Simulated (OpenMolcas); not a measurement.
# [HS2O2]− (SMILES O=[SH](=O)[S-]) at CASPT2[IPEA 0.1](4,4)/6-31G (ipea shift 0.1 Eh, pt2 variant XDW, 7 states averaged)

Aim: the vertical excitations of [HS2O2]−. 

The results are computed with OpenMolcas 26.06.

**1. The system as given**

The species is [HS2O2]− (5 atoms), meant as a singlet with charge -1. As SMILES, `O=[SH](=O)[S-]`. The shape is that of a GFN2-xTB optimisation.

Bond lengths: O1–S2 1.454 Å, S2–O3 1.454 Å, S2–S4 1.952 Å, S2–H5 1.445 Å. Angles: O1–S2–O3 115.7°, O1–S2–S4 114.7°, O3–S2–S4 114.7°, O1–S2–H5 102.7°, O3–S2–H5 102.7°, S4–S2–H5 103.8°.

**2. The excited states at CASPT2[IPEA 0.1](4,4)/6-31G (ipea shift 0.1 Eh, pt2 variant XDW, 7 states averaged)**

Contents of geom.xyz:

```xyz
5

O      0.161440    -1.047240     1.089440
S      0.051440    -0.105630    -0.013650
O      0.847130    -0.418480    -1.190170
S     -1.765530     0.499090    -0.393970
H      0.705520     1.072270     0.508360
```

Contents of step9.inp:

```
&GATEWAY
COORD=geom.xyz
BASIS=6-31G
GROUP=NoSym
&SEWARD
&RASSCF
FILEORB=$CurrDir/step2.RasOrb
SPIN=1
NACTEL=4 0 0
INACTIVE=23
RAS2=4
CIROOT=7 7 1
ORBLISTING=Few
&CASPT2
XMULTISTATE=all
DWMS=50
DWTYPE=1
IPEA=0.1
IMAGINARY=0.3
```

On the command line:

```console
$ export MOLCAS_MEM=1860
$ pymolcas step9.inp > step9.log
```

Standard output:

```text
--- Start Module: gateway ---
[...]
--- Stop Module: gateway /rc=_RC_ALL_IS_WELL_ ---
[...]
      Basis functions           46
[...]
--- Start Module: rasscf ---
[...]
      Number of active orbitals                  4
[...]
      Spin quantum number                      0.0
[...]
      Active orbitals                            4
[...]
      Number of CSFs                            20
[...]
      Number of root(s) required                 7
[...]
      Convergence after 10 iterations
[...]
      printout of CI-coefficients larger than  0.05 for root  1
      energy=    -944.925836
      conf/sym  1111     Coeff  Weight
             1  2200   0.98486 0.96996
             4  u2d0  -0.05786 0.00335
             5  u20d  -0.15517 0.02408
[...]
      Natural orbitals and occupation numbers for root  1
      sym 1:   1.996188   1.997351   0.005042   0.001419
      Natural orbitals and occupation numbers for root  2
      sym 1:   1.998649   1.000005   0.999638   0.001708
      Natural orbitals and occupation numbers for root  3
      sym 1:   1.078330   1.999726   0.920623   0.001320
      Natural orbitals and occupation numbers for root  4
      sym 1:   1.997052   1.000005   0.003147   0.999796
      Natural orbitals and occupation numbers for root  5
      sym 1:   1.233314   1.998517   0.001418   0.766751
      Natural orbitals and occupation numbers for root  6
      sym 1:   1.000403   0.999520   1.978118   0.021959
      Natural orbitals and occupation numbers for root  7
      sym 1:   1.182473   0.817419   1.981066   0.019042
      ************************************************************************************************************************
      *                                                    Final results                                                     *
[...]
::    RASSCF root number  1 Total energy:   -944.92583568
::    RASSCF root number  2 Total energy:   -944.76094801
[...]
      Total electronic charge=   50.000000
      Total            charge=   -1.000000
[...]
      Dipole Moment (debye):
      Origin of the operator (angstrom)=   -0.3916   -0.1009   -0.1458
                   X= -3.1330E+00               Y=  2.4105E+00               Z= -2.7924E-01           Total=  3.9628E+00
      Center of Charge (angstrom)
[...]
--- Stop Module: rasscf /rc=_RC_ALL_IS_WELL_ ---
[...]
--- Start Module: caspt2 ---
[...]
::    XDW-CASPT2 Root  4     Total energy:   -945.08673509
::    XDW-CASPT2 Root  5     Total energy:   -945.07319949
::    XDW-CASPT2 Root  6     Total energy:   -944.88648547
::    XDW-CASPT2 Root  7     Total energy:   -944.88471752
[...]
--- Stop Module: caspt2 /rc=_RC_ALL_IS_WELL_ ---
[...]
```

It took 5.1 s on 1 thread of Arm Neoverse V1, shared host; peak memory 0.38 GiB.

The roots found:

```
excited state  energy (eV)
            1        5.145
            2        5.544
            3        6.702
            4        7.070
            5       12.151
            6       12.199
```

**3. Summary of results**

Level: CASPT2[IPEA 0.1](4,4)/6-31G (ipea shift 0.1 Eh, pt2 variant XDW, 7 states averaged), 12 core orbitals frozen.

| quantity | value |
| --- | --- |
| energy of the lowest of 7 roots | -945.33301 Eh |
| lowest excitation energy within this active space | 5.14 eV |

For an anion, states without diffuse functions may be basis-held continuum.
